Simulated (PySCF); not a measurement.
Consider ethyl vinyl ether, `C=COCC` (C4H8O). Non-hydrogen atoms are numbered in `[CH2:1]=[CH:2][O:3][CH2:4][CH3:5]`.

Computed at ωB97X-D3(BJ)/def2-TZVP // PBE0-D3(BJ)/def2-SVP with PySCF (density fitting, grid level 2). Zero-point and thermal terms (298.15 K, 1 bar) come from unscaled PBE0-D3(BJ)/def2-SVP harmonic frequencies, with soft modes damped to free rotors in the entropy.

(1) Rank these of its sites by proton affinity, highest first.
A. O3 (ether oxygen)
B. C1 (alkene carbon)

(2) For C1 (alkene carbon), what are ΔE (electronic) and ΔG(298 K) of removing the proton again?

(3) Of those listed, which site of protonation is favoured in DMF (IEF-PCM), and by how much?

## Answers

(1) B (880 kJ/mol), A (781 kJ/mol).

(2) ΔE = 905 and ΔG = 852 kJ/mol, beside ΔH = 880 kJ/mol. The protonated species is `C/C=[O+]\CC`.

(3) C1 (alkene carbon), by 87 kJ/mol over O3 (ether oxygen); the gas phase favours the same one.

The PySCF run behind this (13 atoms in its input) took 9 min (wall time) on one thread of AMD EPYC 7R13, with a peak memory of 0.81 GiB. The host was shared with other jobs.
